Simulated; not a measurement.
Basis-set extrapolation for C3H6FN, SMILES `C=CNCF` (PBE0-D4/def2-TZVP geometry, frozen core, the Gaussian-basis code of the program). Multiplicity 1, RHF reference.

```
                      def2-TZVPP   def2-QZVPP
                 HF  -271.068821  -271.081203
    MP2 correlation    -0.953955    -1.025221
CCSD(T) correlation    -1.024498      not run
```

Energies in hartree. Use E(X) = E(∞) + A·exp(−7.88·√X) for Hartree–Fock and E(X) = E(∞) + B·X^(−2.97) for correlation, with X = 3 and 4, and add CCSD(T) minus MP2 of the smaller set to the MP2 limit.

Problem. What is the CCSD(T) energy at the basis-set limit?

Solution. HF limit: -271.081203 + (-0.012382) × 0.13774 = -271.08291. MP2 limit: -1.025221 + (-0.071266) × 0.74074 = -1.07801. Higher-order term: -1.024498 − (-0.953955) = -0.07054. Total: -272.23146 hartree, 86.7 kcal/mol below CCSD(T)/def2-TZVPP.

Wall times of runs on this molecule (11 atoms): PBE0-D4/def2-TZVPP single point, 1.9 s; CCSD(T)/def2-TZVPP single point, 1.9 min. They ran on 4 threads of Arm Neoverse V2. The hosts were shared, and the program was a development build.
